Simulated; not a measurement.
`C#CC#CC` + `CCC` → `C#CCCC` + `C#CC` at 400 K and 1 bar (formal exchange of groups at a C–C bond).

Program: an electronic-structure code. Geometries: PBE0-D4/def2-TZVP. ΔE: electronic, gas phase. CCSD(T)/CBS adds triple-zeta CCSD(T) − MP2 to the extrapolated MP2 energy (def2 sets, frozen cores). This one scheme is used for every species. One conformer a species, not always the lowest.

| species | CCSD(T)/CBS energy (Eh) | H − E (kJ/mol) | S (J/(mol·K)) |
| --- | --- | --- | --- |
| `C#CC#CC` | -192.54249 | 200.7 | 321.7 |
| `CCC` | -118.98051 | 294.1 | 291.8 |
| `C#CCCC` | -195.01798 | 327.9 | 352.9 |
| `C#CC` | -116.49627 | 165.8 | 265.8 |

H − E and S are ideal-gas, rigid-rotor, harmonic terms from PBE0-D4/def2-TZVP, for one conformer and one mirror image of each species. 1 Eh = 2625.50 kJ/mol, R = 8.31446 J/(mol·K).

Task: By hand: ΔE, ΔH, ΔS and ΔG.

Result: ΔE = (-195.01798) + (-116.49627) − (-192.54249) − (-118.98051) = 0.00875 Eh = 23.0 kJ/mol. Δ(H − E) = 327.9 + 165.8 − 200.7 − 294.1 = -1.1, so ΔH = 21.9 kJ/mol. ΔS = 352.9 + 265.8 − 321.7 − 291.8 = 5.2 J/(mol·K). ΔG = 21.9 − 400 × (5.2)/1000 = 19.8 kJ/mol.

Task: By hand: the equilibrium constant, and the temperature at which ΔG would vanish if ΔH and ΔS stayed fixed.

Result: log₁₀ K = −ΔG/(RT ln 10) = -2.6. ΔG = 0 at ΔH/ΔS = 4212 K, far beyond where these terms or the molecules hold.

The number of gas molecules stays the same, so ΔS is small and ΔH decides. A doubt of 5 kJ/mol in ΔE shifts log₁₀ K by 0.7 here. Other conformers and mirror images would add mixing entropy, several J/(mol·K) or more a flexible species. These are equilibria of isolated gas molecules and say nothing of rates. Largest T1 diagnostic: 0.013 (customary marks: 0.02 for closed shells, 0.045 for open ones).

Wall times of runs on species here (7 to 13 atoms): PBE0-D4/def2-TZVP relaxation (4 runs), 4.9 to 21 s each; PBE0-D4/def2-TZVP vibrational analysis (4 runs), 21 s to 2.6 min each. They ran on 2 to 4 threads of Arm Neoverse V1 or Intel Xeon Platinum 8375C (where recorded). Some hosts were shared with other jobs. The program was a development build.
